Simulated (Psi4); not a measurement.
**C3H8O (1-propanol): levels of theory compared**

We compute a comparison of 3 runs (CAM-B3LYP/cc-pVDZ, M06-2X/cc-pVDZ, wB97X/cc-pVDZ) of C3H8O (1-propanol). 

Program for the calculation: Psi4 1.11.

## 1. The structure to begin with

C3H8O has 12 atoms, charge 0, and is taken as a singlet. As SMILES, `CCCO`. The O4–H12 distance was set to 1.729 Å, away from the relaxed value. At this shape a bond of the SMILES string is far longer than usual.

Bond lengths: C1–C2 1.519 Å, C2–C3 1.516 Å, C3–O4 1.412 Å, C1–H5 1.094 Å, C1–H6 1.092 Å, C1–H7 1.093 Å, C2–H8 1.097 Å, C2–H9 1.094 Å, C3–H10 1.101 Å, C3–H11 1.094 Å. Some angles: C1–C2–C3 112.3°, C2–C3–O4 113.3°, C1–C2–H8 109.7°, C1–C2–H9 110.5°, C3–C2–H8 109.0°, C3–C2–H9 108.6°, C2–C1–H5 111.3°, C2–C1–H6 111.4°, C2–C1–H7 111.1°, C2–C3–H10 109.8°.

## 2. Energy and gradient at CAM-B3LYP/cc-pVDZ (run 1)

calc.py

```python
import psi4

psi4.set_memory('1600 MB')
psi4.set_num_threads(1)
psi4.set_output_file('psi4.out', False)

geom = psi4.geometry("""
0 1
C     -0.504541     1.641119    -0.600980
C      0.302659     0.615719     0.176320
C      1.266659    -0.149081    -0.708980
O      2.067259    -1.069481     0.001420
H     -1.091541     1.168019    -1.393080
H     -1.198241     2.178019     0.048720
H      0.148059     2.381419    -1.071880
H     -0.375141    -0.095981     0.664620
H      0.872759     1.101219     0.974520
H      0.712059    -0.650681    -1.516480
H      1.965259     0.544519    -1.185480
H      1.022000    -2.198800     0.790000
symmetry c1
no_reorient
no_com
""")

options = {'basis': 'cc-pVDZ', 'puream': True, 'e_convergence': 1e-09, 'd_convergence': 1e-08, 'scf_type': 'pk', 'dft_radial_points': 99, 'dft_spherical_points': 590}
psi4.set_options(options)

E, wfn = psi4.gradient('CAM-B3LYP', molecule=geom, return_wfn=True)
psi4.oeprop(wfn, 'QUADRUPOLE', 'MAYER_INDICES', 'WIBERG_LOWDIN_INDICES', title='CAM-B3LYP')
print('gradient / Eh bohr^-1')
print(E.np.round(6))
print(f'energy = {wfn.energy():.10f} Eh')
for k, v in sorted(psi4.core.scalar_variables().items()):
    print(f'{k:45s} {v:18.10f}')
```

Launch:

```
python calc.py
```

psi4.out:

```text
[...]
  Running in c1 symmetry.
[...]
  Nuclear repulsion =  128.104952433454969
[...]
  Multiplicity = 1
[...]
  Nalpha       = 17
  Nbeta        = 17
[...]
    Number of basis functions: 96
[...]
   @RKS iter   1:  -193.72609059498396   -3.97497e-01   8.35872e-03 ADIIS/DIIS
[...]
   @RKS iter  14:  -194.11468244980355   -5.34328e-12   7.10731e-09 DIIS
[...]
    Orbital Energies [Eh]
    ---------------------
    Doubly Occupied:
       1A    -19.238579     2A    -10.298841     3A    -10.254446
       4A    -10.252477     5A     -1.053002     6A     -0.860308
       7A     -0.737018     8A     -0.663252     9A     -0.551660
      10A     -0.505121    11A     -0.489055    12A     -0.476534
      13A     -0.436665    14A     -0.417644    15A     -0.401907
      16A     -0.356266    17A     -0.322500
[...]
  @RKS Final Energy:  -194.11468244980355
   => Energetics <=
    Nuclear Repulsion Energy =            128.1049524334549687
    One-Electron Energy =                -516.2360022194993689
    Two-Electron Energy =                 213.9477335764732686
    DFT Exchange-Correlation Energy =     -19.9313662402324319
    Empirical Dispersion Energy =           0.0000000000000000
    VV10 Nonlocal Energy =                  0.0000000000000000
    Total Energy =                       -194.1146824498035528
[...]
  -Total Gradient:
     Atom            X                  Y                   Z
    ------   -----------------  -----------------  -----------------
       1       -0.001371972087     0.001270399786    -0.001949843157
       2       -0.001164413722    -0.004960414552     0.004874003448
       3        0.011507544182     0.020584654628    -0.016569806331
       4        0.047925019879     0.048576269964    -0.033172008937
       5        0.003116944633     0.002334952010     0.004156853835
       6        0.003588558790    -0.002861188349    -0.003105566779
       7       -0.002954531889    -0.004225181710     0.002541346750
       8        0.001773687152     0.005261744198    -0.001519314215
       9       -0.002654871887    -0.001739837736    -0.004033435430
      10        0.001648509080     0.000521708962     0.005310027426
      11       -0.009949050890    -0.003443507151     0.001114744174
      12       -0.051461368341    -0.061325515033     0.042354704790
[...]
 Multipole Moments:
 ------------------------------------------------------------------------------------
     Multipole            Electronic (a.u.)      Nuclear  (a.u.)        Total (a.u.)
 ------------------------------------------------------------------------------------
 L = 1.  Multiply by 2.5417464519 to convert [e a0] to [Debye]
 Dipole X            :        -47.8445319           47.2090379           -0.6354940
 Dipole Y            :        -15.9643422           16.0974940            0.1331519
 Dipole Z            :         17.8640131          -17.9137344           -0.0497213
 Magnitude           :                                                    0.6511945
 L = 2.  Multiply by 1.3450342976 to convert [e a0^2] to [Debye ang]
 Quadrupole XX       :       -219.7684689          195.8992303          -23.8692386
 Quadrupole XY       :         98.3023321          -95.8671232            2.4352090
[...]
```

On the terminal:

```text
gradient / Eh bohr^-1
[[-0.001372  0.00127  -0.00195 ]
 [-0.001164 -0.00496   0.004874]
 [ 0.011508  0.020585 -0.01657 ]
 [ 0.047925  0.048576 -0.033172]
 [ 0.003117  0.002335  0.004157]
 [ 0.003589 -0.002861 -0.003106]
 [-0.002955 -0.004225  0.002541]
 [ 0.001774  0.005262 -0.001519]
 [-0.002655 -0.00174  -0.004033]
 [ 0.001649  0.000522  0.00531 ]
 [-0.009949 -0.003444  0.001115]
 [-0.051461 -0.061326  0.042355]]
energy = -194.1146824498 Eh
CURRENT ENERGY                                   -194.1146824498
CURRENT REFERENCE ENERGY                         -194.1146824498
DD SOLVATION ENERGY                                 0.0000000000
DFT FUNCTIONAL TOTAL ENERGY                      -194.1146824498
DFT TOTAL ENERGY                                 -194.1146824498
DFT VV10 ENERGY                                     0.0000000000
DFT XC ENERGY                                     -19.9313662402
GRID ELECTRONS ALPHA                               16.9999982130
GRID ELECTRONS BETA                                16.9999982130
GRID ELECTRONS TOTAL                               33.9999964261
NUCLEAR REPULSION ENERGY                          128.1049524335
ONE-ELECTRON ENERGY                              -516.2360022195
PCM POLARIZATION ENERGY                             0.0000000000
PE ENERGY                                           0.0000000000
SCF ITERATION ENERGY                             -194.1146824498
SCF ITERATIONS                                     14.0000000000
SCF TOTAL ENERGY                                 -194.1146824498
TWO-ELECTRON ENERGY                               213.9477335765
XC GRID RADIAL POINTS                              99.0000000000
XC GRID SPHERICAL POINTS                          590.0000000000
XC GRID TOTAL POINTS                           658288.0000000000
```

Wall time 58 s (1 thread of Intel Xeon Platinum 8375C at 2.90GHz (Ice Lake), shared host); peak memory 0.93 GiB.

## 3. The energy at M06-2X/cc-pVDZ (run 2)

job.py

```python
import psi4

psi4.set_memory(1600000000)
psi4.set_num_threads(1)
psi4.set_output_file('psi4.out', False)

molecule = psi4.geometry("""
0 1
C     -0.504541     1.641119    -0.600980
C      0.302659     0.615719     0.176320
C      1.266659    -0.149081    -0.708980
O      2.067259    -1.069481     0.001420
H     -1.091541     1.168019    -1.393080
H     -1.198241     2.178019     0.048720
H      0.148059     2.381419    -1.071880
H     -0.375141    -0.095981     0.664620
H      0.872759     1.101219     0.974520
H      0.712059    -0.650681    -1.516480
H      1.965259     0.544519    -1.185480
H      1.022000    -2.198800     0.790000
symmetry c1
""")

options = {'reference': 'rks', 'puream': True, 'e_convergence': 1e-09, 'd_convergence': 1e-08, 'scf_type': 'pk', 'dft_radial_points': 99, 'dft_spherical_points': 590}
psi4.set_options(options)

result, w = psi4.energy("m06-2x/cc-pVDZ", return_wfn=True)
psi4.oeprop(w, "QUADRUPOLE", "MULLIKEN_CHARGES", "LOWDIN_CHARGES")
print('E =', round(result, 9))
for k, v in sorted(psi4.core.scalar_variables().items()):
    print(f'{k:45s} {v:18.10f}')
```

Launch:

```
python job.py
```

psi4.out, shortened:

```text
[...]
  Running in c1 symmetry.
[...]
  Nuclear repulsion =  128.104952433454969
[...]
  Multiplicity = 1
[...]
  Nalpha       = 17
  Nbeta        = 17
[...]
    Number of basis functions: 96
[...]
   @RKS iter   1:  -193.76050733006255   -3.54455e-01   7.88258e-03 ADIIS/DIIS
[...]
   @RKS iter  14:  -194.11921745969005   -4.17799e-12   5.62408e-09 DIIS
[...]
    Orbital Energies [Eh]
    ---------------------
    Doubly Occupied:
       1A    -19.661835     2A    -10.586259     3A    -10.541924
       4A    -10.540150     5A     -1.091289     6A     -0.874707
       7A     -0.747786     8A     -0.668994     9A     -0.550921
      10A     -0.505198    11A     -0.490650    12A     -0.475057
      13A     -0.433826    14A     -0.413590    15A     -0.398434
      16A     -0.350346    17A     -0.328669
[...]
  @RKS Final Energy:  -194.11921745969005
   => Energetics <=
    Nuclear Repulsion Energy =            128.1049524334549687
    One-Electron Energy =                -516.1651008599515080
    Two-Electron Energy =                 207.2680091321979319
    DFT Exchange-Correlation Energy =     -13.3270781653914430
    Empirical Dispersion Energy =           0.0000000000000000
    VV10 Nonlocal Energy =                  0.0000000000000000
    Total Energy =                       -194.1192174596900486
[...]
 Multipole Moments:
 ------------------------------------------------------------------------------------
     Multipole            Electronic (a.u.)      Nuclear  (a.u.)        Total (a.u.)
 ------------------------------------------------------------------------------------
 L = 1.  Multiply by 2.5417464519 to convert [e a0] to [Debye]
 Dipole X            :          3.3830722           -4.0505516           -0.6674795
 Dipole Y            :         -2.4547804            2.5651285            0.1103481
 Dipole Z            :          0.4519424           -0.4852342           -0.0332918
 Magnitude           :                                                    0.6773580
 L = 2.  Multiply by 1.3450342976 to convert [e a0^2] to [Debye ang]
 Quadrupole XX       :       -152.8067322          130.8319864          -21.9747458
 Quadrupole XY       :        121.0761206         -118.5241053            2.5520153
[...]
  Mulliken Charges: (a.u.)
   Center  Symbol    Alpha    Beta     Spin     Total
[...]
```

Standard output:

```text
E = -194.11921746
CURRENT ENERGY                                   -194.1192174597
CURRENT REFERENCE ENERGY                         -194.1192174597
DD SOLVATION ENERGY                                 0.0000000000
DFT FUNCTIONAL TOTAL ENERGY                      -194.1192174597
DFT TOTAL ENERGY                                 -194.1192174597
DFT VV10 ENERGY                                     0.0000000000
DFT XC ENERGY                                     -13.3270781654
GRID ELECTRONS ALPHA                               16.9999981786
GRID ELECTRONS BETA                                16.9999981786
GRID ELECTRONS TOTAL                               33.9999963573
NUCLEAR REPULSION ENERGY                          128.1049524335
ONE-ELECTRON ENERGY                              -516.1651008600
PCM POLARIZATION ENERGY                             0.0000000000
PE ENERGY                                           0.0000000000
SCF ITERATION ENERGY                             -194.1192174597
SCF ITERATIONS                                     14.0000000000
SCF TOTAL ENERGY                                 -194.1192174597
TWO-ELECTRON ENERGY                               207.2680091322
XC GRID RADIAL POINTS                              99.0000000000
XC GRID SPHERICAL POINTS                          590.0000000000
XC GRID TOTAL POINTS                           658289.0000000000
```

Run time: 76 s. Hardware: 1 thread of Intel Xeon Platinum 8375C at 2.90GHz (Ice Lake), shared host; peak memory 0.91 GiB.

## 4. Energy and forces at wB97X/cc-pVDZ (run 3)

run.py

```python
import psi4

psi4.set_memory(1600000000)
psi4.set_num_threads(1)
psi4.set_output_file('psi4.out', False)

geom = psi4.geometry("""
0 1
C     -0.95344431     3.10126545    -1.13568761
C      0.57194262     1.16354028     0.33319651
C      2.39363860    -0.28172226    -1.33977803
O      3.90655334    -2.02102619     0.00268341
H     -2.06271354     2.20723602    -2.63253967
H     -2.26434732     4.11585940     0.09206746
H      0.27979096     4.50022970    -2.02555964
H     -0.70891375    -0.18137780     1.25594978
H      1.64927548     2.08100231     1.84157590
H      1.34559649    -1.22960888    -2.86573187
H      3.71380127     1.02899178    -2.24023253
H      1.93130010    -4.15512980     1.49288364
units au
symmetry c1
no_reorient
no_com
""")

psi4.set_options({
    'basis': 'cc-pVDZ',
    'puream': True,
    'e_convergence': 1e-09,
    'd_convergence': 1e-08,
    'scf_type': 'pk',
    'dft_radial_points': 99,
    'dft_spherical_points': 590,
})

e_tot, wfn = psi4.gradient('wb97x', return_wfn=True)
psi4.oeprop(wfn, 'QUADRUPOLE', 'DIPOLE', 'WIBERG_LOWDIN_INDICES', title='WB97X')
print('gradient / Eh bohr^-1')
print(e_tot.np.round(6))
print(f'energy = {wfn.energy():.10f} Eh')
for k, v in sorted(psi4.core.scalar_variables().items()):
    print(f'{k:45s} {v:18.10f}')
```

Launch:

```
python run.py
```

psi4.out, shortened:

```text
[...]
  Running in c1 symmetry.
[...]
  Nuclear repulsion =  128.104952446977819
[...]
  Multiplicity = 1
[...]
  Nalpha       = 17
  Nbeta        = 17
[...]
    Number of basis functions: 96
[...]
   @RKS iter   1:  -193.85936777778232   -5.44758e-01   7.29373e-03 ADIIS/DIIS
[...]
   @RKS iter  15:  -194.16471592519017   -9.63496e-12   7.52805e-09 DIIS
[...]
    Orbital Energies [Eh]
    ---------------------
    Doubly Occupied:
       1A    -19.234514     2A    -10.308454     3A    -10.265121
       4A    -10.263455     5A     -1.100147     6A     -0.909486
       7A     -0.784391     8A     -0.709392     9A     -0.594751
      10A     -0.547035    11A     -0.530366    12A     -0.517586
      13A     -0.475993    14A     -0.456622    15A     -0.440691
      16A     -0.393558    17A     -0.360747
[...]
  @RKS Final Energy:  -194.16471592519017
   => Energetics <=
    Nuclear Repulsion Energy =            128.1049524469778191
    One-Electron Energy =                -516.2033482910417206
    Two-Electron Energy =                 212.9481863306745026
    DFT Exchange-Correlation Energy =     -19.0145064118007312
    Empirical Dispersion Energy =           0.0000000000000000
    VV10 Nonlocal Energy =                  0.0000000000000000
    Total Energy =                       -194.1647159251901655
[...]
  -Total Gradient:
     Atom            X                  Y                   Z
    ------   -----------------  -----------------  -----------------
       1       -0.001418966143     0.001366156122    -0.001914253487
       2       -0.001144563490    -0.004794617644     0.004758488003
       3        0.011282616448     0.019810847673    -0.015874027188
       4        0.048665127846     0.050907975615    -0.034975861065
       5        0.003243479092     0.002544320223     0.004342177107
       6        0.003705574949    -0.002940741176    -0.003242110966
       7       -0.003206237174    -0.004352523430     0.002624659298
       8        0.002151710679     0.005595932333    -0.001839903161
       9       -0.002826314728    -0.001929338713    -0.004330771209
      10        0.002015978495     0.000731133230     0.005525624545
      11       -0.009774189261    -0.003487944043     0.001181493360
      12       -0.052698479373    -0.063446237864     0.043749001845
[...]
```

Standard output:

```text
gradient / Eh bohr^-1
[[-0.001419  0.001366 -0.001914]
 [-0.001145 -0.004795  0.004758]
 [ 0.011283  0.019811 -0.015874]
 [ 0.048665  0.050908 -0.034976]
 [ 0.003243  0.002544  0.004342]
 [ 0.003706 -0.002941 -0.003242]
 [-0.003206 -0.004353  0.002625]
 [ 0.002152  0.005596 -0.00184 ]
 [-0.002826 -0.001929 -0.004331]
 [ 0.002016  0.000731  0.005526]
 [-0.009774 -0.003488  0.001181]
 [-0.052698 -0.063446  0.043749]]
energy = -194.1647159252 Eh
CURRENT ENERGY                                   -194.1647159252
CURRENT REFERENCE ENERGY                         -194.1647159252
DD SOLVATION ENERGY                                 0.0000000000
DFT FUNCTIONAL TOTAL ENERGY                      -194.1647159252
DFT TOTAL ENERGY                                 -194.1647159252
DFT VV10 ENERGY                                     0.0000000000
DFT XC ENERGY                                     -19.0145064118
GRID ELECTRONS ALPHA                               16.9999981869
GRID ELECTRONS BETA                                16.9999981869
GRID ELECTRONS TOTAL                               33.9999963737
NUCLEAR REPULSION ENERGY                          128.1049524470
ONE-ELECTRON ENERGY                              -516.2033482910
PCM POLARIZATION ENERGY                             0.0000000000
PE ENERGY                                           0.0000000000
SCF ITERATION ENERGY                             -194.1647159252
SCF ITERATIONS                                     15.0000000000
SCF TOTAL ENERGY                                 -194.1647159252
TWO-ELECTRON ENERGY                               212.9481863307
XC GRID RADIAL POINTS                              99.0000000000
XC GRID SPHERICAL POINTS                          590.0000000000
XC GRID TOTAL POINTS                           658290.0000000000
```

It took 57 s on 1 thread of Intel Xeon Platinum 8375C at 2.90GHz (Ice Lake), shared host; peak memory 0.93 GiB.

## 5. Overview of the runs

| run | level | task | energy (Eh) | dipole moment (D) | HOMO energy (eV) | LUMO energy (eV) | wall time |
| --- | --- | --- | --- | --- | --- | --- | --- |
| 1 | CAM-B3LYP/cc-pVDZ | gradient | -194.114682 | 1.66 | -8.78 | -1.79 | 58 s |
| 2 | M06-2X/cc-pVDZ | energy | -194.119217 | 1.72 | -8.94 | -1.94 | 76 s |
| 3 | wB97X/cc-pVDZ | gradient | -194.164716 | 1.67 | -9.82 | -0.78 | 57 s |

## 6. What came out

```
                       quantity          value
            run 3: total energy  -194.16472 Eh
           run 3: dipole moment         1.67 D
             run 3: HOMO energy       -9.82 eV
             run 3: LUMO energy       -0.78 eV
           run 3: HOMO–LUMO gap        9.03 eV
run 3: largest force on an atom     4.801 eV/Å
```

In words: The dipole moment (its size) runs from 1.66 D (CAM-B3LYP/cc-pVDZ) to 1.72 D (M06-2X/cc-pVDZ). The HOMO–LUMO gap runs from 6.98 eV (CAM-B3LYP/cc-pVDZ) to 9.03 eV (wB97X/cc-pVDZ). Totals of different functionals can't be ranked against each other. In runs 1, 2, 3 a closed-shell determinant meets a far-stretched bond, which it describes badly. All runs together took 3.2 min, the longest 76 s.
